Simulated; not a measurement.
Input and output for CH3FO2 (`OC(O)F`).

```yaml
crystal:
  periodic: [false, false, false]
  atoms:
    - {symbol: O, position_ang: [-0.645041, 0.104321, -1.002297]}
    - {symbol: C, position_ang: [-0.228573, -0.088073, 0.299733]}
    - {symbol: O, position_ang: [1.109261, 0.135702, 0.475783]}
    - {symbol: F, position_ang: [-0.537593, -1.383742, 0.569945]}
    - {symbol: H, position_ang: [-0.464330, 1.019366, -1.237604]}
    - {symbol: H, position_ang: [-0.755152, 0.546275, 1.020388]}
    - {symbol: H, position_ang: [1.582629, -0.401951, -0.171748]}
basis:
  gaussian: {orbitals: STO-3G, final_grid: {core_spheres: 8, valence_spheres: 7, degree: 23}}
hamiltonian: {xc: {name: HF}}
correlation: {method: ccsd_t}
```

```sh
$ dft run in.yaml --threads 2 --pin off --events-out ev --progress --plain --max-ram 4352MiB
```

Output, abridged:

```
Functional definition: HF
338 factors; integrals over basis functions are off by at most 3.1e-5 eV
mean field evaluation 1: about -7746.9697 eV, gradient 3.4e1 eV
mean field evaluation 2: about -7747.1831 eV, gradient 3.5e1 eV
mean field evaluation 4: about -7751.1497 eV, gradient 1.7e0 eV
mean field evaluation 8: about -7751.1610 eV, gradient 3.6e-4 eV
mean field -7751.16102510 eV, -284.8499137469 hartree, gradient 1.9e-6 eV, S^2 0.000000; 0 other end points of the search recorded, 0 dependent functions left out
4 core orbitals not correlated: weight in the atoms' cores, before any rotation towards them, 1.000 or more for the frozen orbitals, at most 0.000 for the correlated occupied ones
reference -7751.16102510 eV, -284.8499137469 hartree; 13, 13 occupied and 6, 6 virtual orbitals, 338 factors
second order -3.57004657 eV of doubles, -0.00000000 eV of singles
cycle   1  -4.23526658 eV  change   -6.7e-1 eV  update   6.7e-2
cycle   2  -4.54060409 eV  change   -3.1e-1 eV  update   2.2e-2
cycle   3  -4.58020490 eV  change   -4.0e-2 eV  update   6.6e-3
cycle   4  -4.58185135 eV  change   -1.6e-3 eV  update   1.7e-3
cycle   5  -4.58163091 eV  change    2.2e-4 eV  update   4.4e-4
cycle   6  -4.58165702 eV  change   -2.6e-5 eV  update   1.4e-4
cycle   7  -4.58163415 eV  change    2.3e-5 eV  update   3.5e-5
cycle   8  -4.58162148 eV  change    1.3e-5 eV  update   1.3e-5
perturbative correction -0.08433849 eV, -0.0030993822 hartree
Total energy: -7755.82698507 eV, -285.0213846130 hartree
```

It took 0.2 s on 2 threads of an Arm Neoverse V1 on a shared host, with 0.33 GiB of host memory at the peak.
